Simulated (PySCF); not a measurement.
H4Si, charge -1, doublet, at the geometry of the source list (a state made from the parent by changing its charge; the spin is typed, not shown lowest) (in this run its highest filled SCF level lies above zero, so its values depend strongly on the basis, on diffuse functions most of all), with bond 5-1 at 2.0 times its length. Base run: CAMB3LYP/6-31G (PySCF).

Geometry (Å):
```xyz
5

Si     0.0000     0.0000     0.0000
H     -0.1669     1.2069    -0.8049
H     -0.7339     0.1459     1.2540
H      1.4176    -0.2020     0.2863
H     -1.0336    -2.3018    -1.4708
```
Charge -1, spin multiplicity 2.
Orbitals are unrestricted.
All else is at PySCF's defaults.
Base energy -291.71552 Eh.

Each row names what was changed in the base input (with any setting that the change needs).

```
change                                                                            ΔE vs base (mEh)  SCF cycles  <S^2>
--------------------------------------------------------------------------------  ----------------  ----------  -----
base                                                                                         0.000          10  0.757
conv_tol = 1e-4                                                                              0.001           6  0.757
level_shift = 0.1 (with mf.max_cycle = 100)                                                  0.000          12  0.757
solver = newton; init_guess = 1e                                                             0.000           -  0.757
init_guess = atom                                                                            0.000           9  0.757
diis_space = 4                                                                               0.000          10  0.757
solver = newton                                                                              0.000           -  0.757
conv_tol = 1e-12                                                                             0.000          12  0.757
diis = off; damp = 0.6 (with mf.diis_start_cycle = 200; with mf.max_cycle = 150)             0.000          39  0.757
diis_space = 12                                                                              0.000          10  0.757
diis = off (with mf.max_cycle = 100)                                                         0.000          16  0.757
conv_tol = 1e-6                                                                              0.000           8  0.757
diis_space = 20                                                                              0.000          10  0.757
```

Open shells are given as the SCF converged; they aren't shown to be the lowest states, and a large step between rows can be another state.
